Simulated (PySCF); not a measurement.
Isomers of C3H2ClNS.

All values: PBE0/pcSseg-1 (PySCF) at PBE0-D3(BJ)/def2-SVP geometries, gas phase, one conformer each.

(1) Rank by dipole moment, highest first.
A. `Clc1cnsc1`
B. `c1(ncsc1)Cl`
C. `Clc1cncs1`
D. `c1c(snc1)Cl`

Results:

(1) B (2.62 D), D (1.69 D), A (1.48 D), C (1.07 D).

All values together:

```json
{"SMILES": "Clc1cnsc1", "μ (D)": "1.48", "HOMO (eV)": "-7.54", "LUMO (eV)": "-1.37", "lowest IAO charge (e)": "-0.430 (N)", "highest IAO charge (e)": "+0.521 (S)", "lowest Hirshfeld charge (e)": "-0.186 (N)", "highest Hirshfeld charge (e)": "+0.182 (S)"}
{"SMILES": "Clc1ccns1", "μ (D)": "1.69", "HOMO (eV)": "-7.77", "LUMO (eV)": "-1.33", "lowest IAO charge (e)": "-0.440 (N)", "highest IAO charge (e)": "+0.505 (S)", "lowest Hirshfeld charge (e)": "-0.192 (N)", "highest Hirshfeld charge (e)": "+0.167 (S)"}
{"SMILES": "Clc1cscn1", "μ (D)": "2.62", "HOMO (eV)": "-7.33", "LUMO (eV)": "-1.29", "lowest IAO charge (e)": "-0.359 (C)", "highest IAO charge (e)": "+0.348 (S)", "lowest Hirshfeld charge (e)": "-0.176 (N)", "highest Hirshfeld charge (e)": "+0.128 (S)"}
{"SMILES": "Clc1cncs1", "μ (D)": "1.07", "HOMO (eV)": "-7.34", "LUMO (eV)": "-1.23", "lowest IAO charge (e)": "-0.262 (N)", "highest IAO charge (e)": "+0.328 (S)", "lowest Hirshfeld charge (e)": "-0.169 (N)", "highest Hirshfeld charge (e)": "+0.111 (S)"}
```

Time and hardware: 4 timed runs behind this (PBE0/pcSseg-1 NMR shielding; inputs of 8 atoms) took 9.1 to 20 s of wall time each, on one thread (processor not recorded).
